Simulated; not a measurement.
**Nudged elastic band run: CH₇FSi**

input.yaml

```yaml
crystal:
  periodic: [false, false, false]
  atoms:
    - { symbol: Si, position_ang: [0.256779, -0.123337, 0.23223] }
    - { symbol: C, position_ang: [0.308268, -0.218213, 2.113183] }
    - { symbol: H, position_ang: [-0.647284, -0.609441, 2.512836] }
    - { symbol: H, position_ang: [1.124432, -0.886574, 2.449585] }
    - { symbol: H, position_ang: [0.477717, 0.782242, 2.555953] }
    - { symbol: H, position_ang: [1.504074, 0.481916, -0.343692] }
    - { symbol: H, position_ang: [-0.881072, 0.777968, -0.217238] }
    - { symbol: H, position_ang: [0.011537, -1.463879, -0.396092] }
    - { symbol: F, position_ang: [-2.951829, 0.924872, 1.238626] }
    - { symbol: H, position_ang: [-2.191823, 0.886748, 0.67781] }
basis:
  gaussian: { orbitals: def2-SVPD }
hamiltonian:
  xc: pbe
  dispersion: d4
neb:
  order_check: false
  images: 9
  f_tol: 0.05
  max_iterations: 60
  spring: 0.5
  final_atoms:
    - { symbol: Si, position_ang: [-0.45693075, 0.30709648, -0.75386632] }
    - { symbol: C, position_ang: [-0.08890901, -0.21100805, 2.89353873] }
    - { symbol: H, position_ang: [-0.17396357, -0.40158667, 3.97849137] }
    - { symbol: H, position_ang: [0.1960173, -1.14812888, 2.38075614] }
    - { symbol: H, position_ang: [0.68287666, 0.55979969, 2.71621657] }
    - { symbol: H, position_ang: [0.6214596, 1.15176714, -0.14857476] }
    - { symbol: H, position_ang: [-0.59596288, 0.576005, -2.22143749] }
    - { symbol: H, position_ang: [-0.22103708, -1.14869597, -0.49284155] }
    - { symbol: F, position_ang: [-1.89292978, 0.72402625, -0.03264317] }
    - { symbol: H, position_ang: [-1.05982149, 0.14302701, 2.50356149] }
  initial_path:
    images:
      - { positions_ang: [[0.256779, -0.123337, 0.23223], [0.308268, -0.218213, 2.113183], [-0.647284, -0.609441, 2.512836], [1.124432, -0.886574, 2.449585], [0.477717, 0.782242, 2.555953], [1.504074, 0.481916, -0.343692], [-0.881072, 0.777968, -0.217238], [0.011537, -1.463879, -0.396092], [-2.951829, 0.924872, 1.238626], [-2.191823, 0.886748, 0.67781]] }
      - { positions_ang: [[0.20263554, -0.08288544, 0.1848043], [0.25085008, -0.18208065, 2.13289959], [-0.7072997, -0.57519381, 2.52569186], [1.06836986, -0.85104448, 2.46656993], [0.41904528, 0.82102621, 2.57146295], [1.47353285, 0.42660357, -0.37631684], [-0.86363479, 0.87048794, -0.25747774], [-0.11496514, -1.39760945, -0.42604714], [-2.71887803, 0.78844411, 1.11663998], [-1.99885693, 0.73455399, 0.8849741]] }
      - { positions_ang: [[0.14849207, -0.04243388, 0.13737861], [0.19343215, -0.14594829, 2.15261617], [-0.76731539, -0.54094662, 2.53854773], [1.01230772, -0.81551497, 2.48355486], [0.36037355, 0.85981043, 2.5869729], [1.44299169, 0.37129113, -0.40894168], [-0.84619758, 0.96300788, -0.29771748], [-0.24146729, -1.33133989, -0.45600228], [-2.48592707, 0.65201623, 0.99465397], [-1.80589087, 0.58235999, 1.0921382]] }
      - { positions_ang: [[0.09434861, -0.00198232, 0.08995291], [0.13601423, -0.10981594, 2.17233276], [-0.82733109, -0.50669943, 2.55140359], [0.95624559, -0.77998545, 2.50053979], [0.30170183, 0.89859464, 2.60248285], [1.41245054, 0.3159787, -0.44156652], [-0.82876037, 1.05552782, -0.33795722], [-0.36796943, -1.26507034, -0.48595742], [-2.2529761, 0.51558834, 0.87266795], [-1.6129248, 0.43016598, 1.2993023]] }
      - { positions_ang: [[0.04020515, 0.03846924, 0.04252722], [0.0785963, -0.07368358, 2.19204934], [-0.88734678, -0.47245224, 2.56425945], [0.90018345, -0.74445593, 2.51752472], [0.2430301, 0.93737885, 2.61799281], [1.38190939, 0.26066626, -0.47419136], [-0.81132316, 1.14804776, -0.37819696], [-0.49447157, -1.19880078, -0.51591256], [-2.02002514, 0.37916045, 0.75068194], [-1.41995873, 0.27797197, 1.5064664]] }
      - { positions_ang: [[-0.01393832, 0.0789208, -0.00489848], [0.02117838, -0.03755123, 2.21176593], [-0.94736248, -0.43820505, 2.57711532], [0.84412131, -0.70892642, 2.53450965], [0.18435838, 0.97616306, 2.63350276], [1.35136823, 0.20535383, -0.5068162], [-0.79388595, 1.24056771, -0.41843669], [-0.62097372, -1.13253123, -0.5458677], [-1.78707417, 0.24273256, 0.62869592], [-1.22699267, 0.12577796, 1.7136305]] }
      - { positions_ang: [[-0.1025368, 0.12455594, -0.15469205], [-0.0008391, -0.07224259, 2.34812049], [-0.7926827, -0.43088138, 2.85739053], [0.71450051, -0.79676691, 2.50375895], [0.28406204, 0.89289039, 2.65004552], [1.20538651, 0.39463649, -0.43516791], [-0.75430133, 1.10765516, -0.77903685], [-0.54098639, -1.13576418, -0.53526247], [-1.8082453, 0.3389913, 0.4964281], [-1.19355843, 0.12922777, 1.8716167]] }
      - { positions_ang: [[-0.19113529, 0.17019107, -0.30448562], [-0.02285658, -0.10693396, 2.48447505], [-0.63800291, -0.4235577, 3.13766574], [0.5848797, -0.8846074, 2.47300825], [0.38376569, 0.80961772, 2.66658828], [1.05940478, 0.58391915, -0.36351963], [-0.71471672, 0.97474262, -1.13963701], [-0.46099906, -1.13899713, -0.52465724], [-1.82941642, 0.43525004, 0.36416029], [-1.1601242, 0.13267758, 2.02960289]] }
      - { positions_ang: [[-0.27973377, 0.21582621, -0.45427919], [-0.04487406, -0.14162532, 2.62082961], [-0.48332313, -0.41623402, 3.41794095], [0.4552589, -0.97244789, 2.44225754], [0.48346935, 0.72634504, 2.68313105], [0.91342305, 0.77320181, -0.29187134], [-0.6751321, 0.84183008, -1.50023717], [-0.38101174, -1.14223008, -0.51405201], [-1.85058754, 0.53150877, 0.23189247], [-1.12668996, 0.13612739, 2.18758909]] }
      - { positions_ang: [[-0.36833226, 0.26146134, -0.60407276], [-0.06689153, -0.17631668, 2.75718417], [-0.32864335, -0.40891034, 3.69821616], [0.3256381, -1.06028839, 2.41150684], [0.58317301, 0.64307237, 2.69967381], [0.76744133, 0.96248448, -0.22022305], [-0.63554749, 0.70891754, -1.86083733], [-0.30102441, -1.14546302, -0.50344678], [-1.87175866, 0.62776751, 0.09962465], [-1.09325573, 0.1395772, 2.34557529]] }
      - { positions_ang: [[-0.45693075, 0.30709648, -0.75386632], [-0.08890901, -0.21100805, 2.89353873], [-0.17396357, -0.40158667, 3.97849137], [0.1960173, -1.14812888, 2.38075614], [0.68287666, 0.55979969, 2.71621657], [0.6214596, 1.15176714, -0.14857476], [-0.59596288, 0.576005, -2.22143749], [-0.22103708, -1.14869597, -0.49284155], [-1.89292978, 0.72402625, -0.03264317], [-1.05982149, 0.14302701, 2.50356149]] }
```

Run as:

```bash
$ dft run input.yaml --threads 4 --pin off --max-ram 5120MiB --backend cpu --events-out ev --progress --plain --runs-dir out
```

Output, in part (warnings, iteration lines, the closing report on the highest movable image, with atoms numbered from 0):

```
NEB end point (image 0): max|allowed force component| = 7.920e-3 eV/Å (the criterion of neb.relax_end_points is 1.000e-2)
NEB end point (image 10): max|allowed force component| = 2.624e-2 eV/Å (the criterion of neb.relax_end_points is 1.000e-2)
NEB iter   1: max|band force component| = 3.643e1 eV/Å  barrier→ = 4.2184 eV  barrier← = 5.1598 eV  Δτ_max = 0.2000 Å  (285 SCF iters)
NEB iter   2: max|band force component| = 3.365e0 eV/Å  barrier→ = 1.9125 eV  barrier← = 2.8538 eV  Δτ_max = 0.2000 Å  (303 SCF iters)
NEB iter   3: max|band force component| = 1.537e0 eV/Å  barrier→ = 1.4250 eV  barrier← = 2.3663 eV  Δτ_max = 0.1955 Å  (288 SCF iters)
NEB iter   4: max|band force component| = 1.458e0 eV/Å  barrier→ = 1.4035 eV  barrier← = 2.3448 eV  Δτ_max = 0.2000 Å  (279 SCF iters)
NEB iter   5: max|band force component| = 6.439e0 eV/Å  barrier→ = 1.4107 eV  barrier← = 2.3520 eV  Δτ_max = 0.1013 Å  (272 SCF iters)
NEB iter   6: max|band force component| = 6.704e-1 eV/Å  barrier→ = 1.4428 eV  barrier← = 2.3842 eV  Δτ_max = 0.1917 Å  (262 SCF iters)
NEB iter   7: max|band force component| = 6.626e-1 eV/Å  barrier→ = 1.4934 eV  barrier← = 2.4347 eV  CI = image 5  Δτ_max = 0.1906 Å  (260 SCF iters)
NEB iter   8: max|band force component| = 2.532e0 eV/Å  barrier→ = 1.4898 eV  barrier← = 2.4311 eV  CI = image 5  Δτ_max = 0.0989 Å  (270 SCF iters)
NEB iter   9: max|band force component| = 7.786e-1 eV/Å  barrier→ = 1.5153 eV  barrier← = 2.4566 eV  CI = image 5  Δτ_max = 0.1684 Å  (252 SCF iters)
NEB iter  10: max|band force component| = 4.931e-1 eV/Å  barrier→ = 1.4979 eV  barrier← = 2.4392 eV  CI = image 5  Δτ_max = 0.0611 Å  (251 SCF iters)
NEB iter  11: max|band force component| = 3.829e-1 eV/Å  barrier→ = 1.4835 eV  barrier← = 2.4249 eV  CI = image 5  Δτ_max = 0.1892 Å  (255 SCF iters)
NEB iter  12: max|band force component| = 1.281e-1 eV/Å  barrier→ = 1.4736 eV  barrier← = 2.4149 eV  CI = image 5  Δτ_max = 0.1131 Å  (250 SCF iters)
NEB iter  13: max|band force component| = 1.078e-1 eV/Å  barrier→ = 1.4690 eV  barrier← = 2.4103 eV  CI = image 5  Δτ_max = 0.1033 Å  (252 SCF iters)
NEB iter  14: max|band force component| = 1.070e-1 eV/Å  barrier→ = 1.4670 eV  barrier← = 2.4083 eV  CI = image 5  Δτ_max = 0.1251 Å  (254 SCF iters)
NEB iter  15: max|band force component| = 8.655e-2 eV/Å  barrier→ = 1.4660 eV  barrier← = 2.4074 eV  CI = image 5  Δτ_max = 0.1555 Å  (253 SCF iters)
NEB iter  16: max|band force component| = 7.708e-2 eV/Å  barrier→ = 1.4655 eV  barrier← = 2.4068 eV  CI = image 5  Δτ_max = 0.0731 Å  (260 SCF iters)
NEB iter  17: max|band force component| = 6.207e-2 eV/Å  barrier→ = 1.4653 eV  barrier← = 2.4066 eV  CI = image 5  Δτ_max = 0.0792 Å  (255 SCF iters)
NEB iter  18: max|band force component| = 1.489e-1 eV/Å  barrier→ = 1.4652 eV  barrier← = 2.4065 eV  CI = image 5  Δτ_max = 0.0394 Å  (257 SCF iters)
NEB iter  19: max|band force component| = 2.716e-2 eV/Å  barrier→ = 1.4651 eV  barrier← = 2.4064 eV  CI = image 5  Δτ_max = 0.0000 Å  (495 SCF iters)
Total energy: -11730.78993497 eV, -431.0985786952 hartree
Atom 0 at    -0.212692     0.130967     0.025938 Å, force    -0.014627    -0.000920     0.004624 eV/Å
Atom 1 at    -0.055528     0.000433     2.181839 Å, force     0.004597    -0.003833     0.009365 eV/Å
Atom 2 at    -0.744205    -0.106017     3.053143 Å, force     0.001590     0.001706    -0.004315 eV/Å
Atom 3 at     0.620539    -0.871376     2.212340 Å, force     0.001273     0.001856    -0.000654 eV/Å
Atom 4 at     0.495659     0.944292     2.333903 Å, force     0.000091     0.000489    -0.001136 eV/Å
Atom 5 at     1.301000     0.236751     0.060414 Å, force     0.002902    -0.000057     0.001782 eV/Å
Atom 6 at    -0.632679     1.440920    -0.561040 Å, force    -0.000501     0.001422    -0.000439 eV/Å
Atom 7 at    -0.448651    -1.137573    -0.730424 Å, force    -0.000170    -0.001358    -0.000120 eV/Å
Atom 8 at    -2.110852    -0.047692     0.682233 Å, force     0.015895     0.002873     0.002936 eV/Å
Atom 9 at    -1.201793    -0.038403     1.564855 Å, force    -0.011051    -0.002178    -0.012044 eV/Å
Dipole moment:     0.371147     0.002421     0.365736 e Å
```

The run converged. Neighbouring images differ by up to 1.4 eV, so the band resolves the path poorly. Another band between the same ends (9 images) ends at a top of the same energy, where a vibrational analysis finds 1 clearly imaginary mode. The orbitals stay closed-shell, which can raise the energy where a bond breaks towards radicals; this wasn't checked here.

Final band (atoms are numbered from 1 in the order of the input):

```json
{"image": "0", "path coordinate (Å)": "0.00", "energy (kJ/mol)": "0.0", "Si1–C2 (Å)": "1.88", "F9–H10 (Å)": "0.95", "Si1–F9 (Å)": "3.52"}
{"image": "1", "path coordinate (Å)": "0.79", "energy (kJ/mol)": "1.1", "Si1–C2 (Å)": "1.88", "F9–H10 (Å)": "0.94", "Si1–F9 (Å)": "3.38"}
{"image": "2", "path coordinate (Å)": "1.58", "energy (kJ/mol)": "10.9", "Si1–C2 (Å)": "1.89", "F9–H10 (Å)": "0.94", "Si1–F9 (Å)": "3.49"}
{"image": "3", "path coordinate (Å)": "2.36", "energy (kJ/mol)": "15.3", "Si1–C2 (Å)": "1.91", "F9–H10 (Å)": "0.94", "Si1–F9 (Å)": "3.22"}
{"image": "4", "path coordinate (Å)": "3.15", "energy (kJ/mol)": "46.1", "Si1–C2 (Å)": "1.96", "F9–H10 (Å)": "0.97", "Si1–F9 (Å)": "2.57"}
{"image": "5", "path coordinate (Å)": "3.93", "energy (kJ/mol)": "141.4", "Si1–C2 (Å)": "2.17", "F9–H10 (Å)": "1.27", "Si1–F9 (Å)": "2.02"}
{"image": "6", "path coordinate (Å)": "4.90", "energy (kJ/mol)": "10.6", "Si1–C2 (Å)": "2.80", "F9–H10 (Å)": "1.71", "Si1–F9 (Å)": "1.71"}
{"image": "7", "path coordinate (Å)": "5.88", "energy (kJ/mol)": "-74.2", "Si1–C2 (Å)": "3.38", "F9–H10 (Å)": "2.05", "Si1–F9 (Å)": "1.67"}
{"image": "8", "path coordinate (Å)": "6.86", "energy (kJ/mol)": "-89.1", "Si1–C2 (Å)": "3.93", "F9–H10 (Å)": "2.57", "Si1–F9 (Å)": "1.66"}
{"image": "9", "path coordinate (Å)": "7.84", "energy (kJ/mol)": "-89.9", "Si1–C2 (Å)": "3.86", "F9–H10 (Å)": "2.65", "Si1–F9 (Å)": "1.66"}
{"image": "10", "path coordinate (Å)": "8.82", "energy (kJ/mol)": "-90.8", "Si1–C2 (Å)": "3.70", "F9–H10 (Å)": "2.73", "Si1–F9 (Å)": "1.66"}
```

The run took 2.9 min on 4 threads of Arm Neoverse V1, with other jobs on the host, peak memory 0.15 GiB.
